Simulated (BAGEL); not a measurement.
# [C2H7N2]+ (SMILES N=CC[NH3+]) at RI-MP2/def2-SVP (density fitting with qzvpp-jkfit)

What is the energy change on altering one bond length of [C2H7N2]+ at RI-MP2/def2-SVP (density fitting with qzvpp-jkfit)? 

The calculation is run with BAGEL 1.2.2.

## (1) The structure to begin with

[C2H7N2]+ has 11 atoms, charge +1, and is taken as a singlet. SMILES: `N=CC[NH3+]`. The shape is that of a GFN2-xTB optimisation.

Bond lengths: N1–C2 1.255 Å, C2–C3 1.509 Å, C3–N4 1.478 Å, N1–H5 1.012 Å, C2–H6 1.085 Å, C3–H7 1.092 Å, C3–H8 1.092 Å, N4–H9 1.020 Å, N4–H10 1.020 Å, N4–H11 1.126 Å. Some angles: N1–C2–C3 114.1°, C2–C3–N4 105.1°, N1–C2–H6 127.8°, C3–C2–H6 118.1°, C2–N1–H5 120.5°, C2–C3–H7 110.1°, C2–C3–H8 109.9°, N4–C3–H7 112.1°, N4–C3–H8 112.0°, C3–N4–H9 114.2°.

## (2) The energy at RI-MP2/def2-SVP (density fitting with qzvpp-jkfit)

The input, mp2.json:

```json
{ "bagel": [

{
  "title": "molecule",
  "basis": "svp",
  "df_basis": "qzvpp-jkfit",
  "angstrom": true,
  "geometry": [
    { "atom": "N", "xyz": [      -1.326940,       0.755510,       0.119530 ] },
    { "atom": "C", "xyz": [      -0.211900,       1.051770,      -0.374770 ] },
    { "atom": "C", "xyz": [       0.823580,      -0.040420,      -0.258810 ] },
    { "atom": "N", "xyz": [       0.138840,      -1.147390,       0.441340 ] },
    { "atom": "H", "xyz": [      -2.092090,       1.417390,       0.094900 ] },
    { "atom": "H", "xyz": [       0.075280,       1.979070,      -0.859020 ] },
    { "atom": "H", "xyz": [       1.690530,       0.323080,       0.296560 ] },
    { "atom": "H", "xyz": [       1.166590,      -0.334530,      -1.252920 ] },
    { "atom": "H", "xyz": [       0.056600,      -2.002370,      -0.109400 ] },
    { "atom": "H", "xyz": [       0.535810,      -1.371340,       1.354380 ] },
    { "atom": "H", "xyz": [      -0.856310,      -0.630760,       0.548210 ] }
  ]
},

{
  "title": "hf",
  "charge": 1
},

{
  "title": "mp2",
  "charge": 1,
  "ncore": 4
}

]}
```

Started as:

```sh
$ BAGEL_NUM_THREADS=1 BAGEL mp2.json > mp2.out
```

Standard output:

```text
* using 1 threads per process

  ===============================================================
  ===============================================================

  *** Geometry ***

  { "atom" : "N", "xyz" : [     -2.507553,      1.427707,      0.225879 ] },
  { "atom" : "C", "xyz" : [     -0.400433,      1.987557,     -0.708213 ] },
  { "atom" : "C", "xyz" : [      1.556341,     -0.076383,     -0.489080 ] },
  { "atom" : "N", "xyz" : [      0.262370,     -2.168253,      0.834012 ] },
  { "atom" : "H", "xyz" : [     -3.953477,      2.678479,      0.179335 ] },
  { "atom" : "H", "xyz" : [      0.142259,      3.739900,     -1.623313 ] },
  { "atom" : "H", "xyz" : [      3.194639,      0.610533,      0.560417 ] },
  { "atom" : "H", "xyz" : [      2.204536,     -0.632170,     -2.367676 ] },
  { "atom" : "H", "xyz" : [      0.106958,     -3.783931,     -0.206736 ] },
  { "atom" : "H", "xyz" : [      1.012534,     -2.591457,      2.559407 ] },
  { "atom" : "H", "xyz" : [     -1.618191,     -1.191964,      1.035967 ] },

  Number of auxiliary basis functions:      430

  Since a DF basis is specified, we compute 2- and 3-index integrals:
    o Being stored without compression. Storage requirement is 0.028 GB

  Number of basis functions:       91
  Number of electrons      :       33

    * METHOD: MOLECULE                             0.45

  *** RHF ***

  === Nuclear Repulsion ===
   132.0659361563

      * DIIS with orbital gradients will be used.

  === RHF iteration (svp) ===
      0       -188.18603755          0.01369376           0.06
      1       -188.29578580          0.00776657           0.06
      2       -188.32271776          0.00180434           0.06
      3       -188.32506709          0.00056794           0.06
      4       -188.32524964          0.00014494           0.06
      5       -188.32528562          0.00006444           0.06
      6       -188.32529246          0.00002714           0.06
      7       -188.32529346          0.00000715           0.08
      8       -188.32529353          0.00000137           0.06
      9       -188.32529353          0.00000039           0.07
     10       -188.32529353          0.00000015           0.07
     11       -188.32529353          0.00000003           0.06
     12       -188.32529353          0.00000001           0.06
     13       -188.32529353          0.00000001           0.07
    * SCF iteration converged.

    * Permanent dipole moment:
           (   -0.556672,     0.602312,    -0.074676) a.u.

    * METHOD: HF                                   1.14

  *** RHF ***

  === Nuclear Repulsion ===
   132.0659361563

      * DIIS with orbital gradients will be used.

  === RHF iteration (svp) ===
      0       -188.32529353          0.00000000           0.06
    * SCF iteration converged.

    * Permanent dipole moment:
           (   -0.556672,     0.602312,    -0.074676) a.u.

  === DF-MP2 calculation ===

    * freezing 4 orbitals
    * 3-index integral transformation done
    * assembly done

      MP2 correlation energy:   -0.6162737532      0.08

      MP2 total energy:       -188.9415672817

    * METHOD: MP2                                  0.25

  ===============================================================
```

Wall time 2.3 s (1 thread of Intel Xeon at 2.50GHz (Skylake/Cascade Lake), shared host); peak memory 0.11 GiB.

## (3) The distorted shape, same level

The input, calc.json:

```json
{ "bagel": [

{
  "title": "molecule",
  "basis": "svp",
  "df_basis": "qzvpp-jkfit",
  "angstrom": true,
  "geometry": [
    { "atom": "N", "xyz": [      -1.601362,       0.990810,       0.914858 ] },
    { "atom": "C", "xyz": [      -0.486322,       1.287070,       0.420558 ] },
    { "atom": "C", "xyz": [       0.549158,       0.194880,       0.536518 ] },
    { "atom": "N", "xyz": [      -0.135582,      -0.912090,       1.236668 ] },
    { "atom": "H", "xyz": [      -2.366512,       1.652690,       0.890228 ] },
    { "atom": "H", "xyz": [      -0.199142,       2.214370,      -0.063692 ] },
    { "atom": "H", "xyz": [       1.416108,       0.558380,       1.091888 ] },
    { "atom": "H", "xyz": [       1.166590,      -0.334530,      -1.252920 ] },
    { "atom": "H", "xyz": [      -0.217822,      -1.767070,       0.685928 ] },
    { "atom": "H", "xyz": [       0.261388,      -1.136040,       2.149708 ] },
    { "atom": "H", "xyz": [      -1.130732,      -0.395460,       1.343538 ] }
  ]
},

{ "title": "hf", "charge": 1 },

{ "title": "mp2", "charge": 1, "ncore": 4 }

]}
```

Started as:

```sh
$ BAGEL_NUM_THREADS=1 BAGEL calc.json > calc.out
```

Standard output:

```text
* using 1 threads per process

  ===============================================================
  ===============================================================

  *** Geometry ***

  { "atom" : "N", "xyz" : [     -3.026136,      1.872360,      1.728831 ] },
  { "atom" : "C", "xyz" : [     -0.919015,      2.432210,      0.794739 ] },
  { "atom" : "C", "xyz" : [      1.037758,      0.368270,      1.013872 ] },
  { "atom" : "N", "xyz" : [     -0.256213,     -1.723600,      2.336964 ] },
  { "atom" : "H", "xyz" : [     -4.472060,      3.123131,      1.682287 ] },
  { "atom" : "H", "xyz" : [     -0.376324,      4.184553,     -0.120360 ] },
  { "atom" : "H", "xyz" : [      2.676056,      1.055185,      2.063369 ] },
  { "atom" : "H", "xyz" : [      2.204536,     -0.632170,     -2.367676 ] },
  { "atom" : "H", "xyz" : [     -0.411624,     -3.339278,      1.296216 ] },
  { "atom" : "H", "xyz" : [      0.493952,     -2.146804,      4.062359 ] },
  { "atom" : "H", "xyz" : [     -2.136774,     -0.747311,      2.538919 ] },

  Number of auxiliary basis functions:      430

  Since a DF basis is specified, we compute 2- and 3-index integrals:
    o Being stored without compression. Storage requirement is 0.028 GB

  Number of basis functions:       91
  Number of electrons      :       33

    * METHOD: MOLECULE                             0.53

  *** RHF ***

  === Nuclear Repulsion ===
   129.4733854290

      * DIIS with orbital gradients will be used.

  === RHF iteration (svp) ===
      0       -188.01525411          0.01433970           0.10
      1       -188.13717345          0.00890083           0.10
      2       -188.17398052          0.00179342           0.08
      3       -188.17689739          0.00064021           0.09
      4       -188.17715346          0.00017147           0.09
      5       -188.17720238          0.00007433           0.09
      6       -188.17721027          0.00003374           0.09
      7       -188.17721199          0.00000952           0.11
      8       -188.17721212          0.00000360           0.09
      9       -188.17721213          0.00000117           0.09
     10       -188.17721213          0.00000034           0.08
     11       -188.17721213          0.00000019           0.10
     12       -188.17721213          0.00000006           0.10
     13       -188.17721213          0.00000002           0.11
     14       -188.17721213          0.00000001           0.10
     15       -188.17721213          0.00000001           0.10
    * SCF iteration converged.

    * Permanent dipole moment:
           (   -0.523592,     0.618716,    -0.094825) a.u.

    * METHOD: HF                                   1.83

  *** RHF ***

  === Nuclear Repulsion ===
   129.4733854290

      * DIIS with orbital gradients will be used.

  === RHF iteration (svp) ===
      0       -188.17721213          0.00000000           0.10
    * SCF iteration converged.

    * Permanent dipole moment:
           (   -0.523592,     0.618716,    -0.094825) a.u.

  === DF-MP2 calculation ===

    * freezing 4 orbitals
    * 3-index integral transformation done
    * assembly done

      MP2 correlation energy:   -0.6327186626      0.09

      MP2 total energy:       -188.8099307928

    * METHOD: MP2                                  0.35

  ===============================================================
```

Run time: 3.3 s. Hardware: 1 thread of Intel Xeon at 2.50GHz (Skylake/Cascade Lake), shared host; peak memory 0.11 GiB.

## (4) Outcome

Level: RI-MP2/def2-SVP (density fitting with qzvpp-jkfit), 4 core orbitals frozen.

| quantity | value |
| --- | --- |
| first shape: total energy | -188.94157 Eh |
| first shape: correlation energy (4 core orbitals frozen) | -616.3 mEh |
| distorted shape: total energy | -188.80993 Eh |
| distorted shape: correlation energy (4 core orbitals frozen) | -632.7 mEh |
| energy change with the C3–H8 bond stretched from 1.092 to 1.966 Å | 3.582 eV |

**Reading.** One bond (distorted shape) is far stretched, which a spin-restricted single reference describes badly; perturbation theory on it can break down and give far too much correlation. With the C3–H8 bond stretched from 1.092 to 1.966 Å the energy rises by 3.58 eV (346 kJ/mol). The first shape isn't relaxed at this level, so the change isn't measured from a minimum. A restricted reference can't describe the breaking bond well at this length.
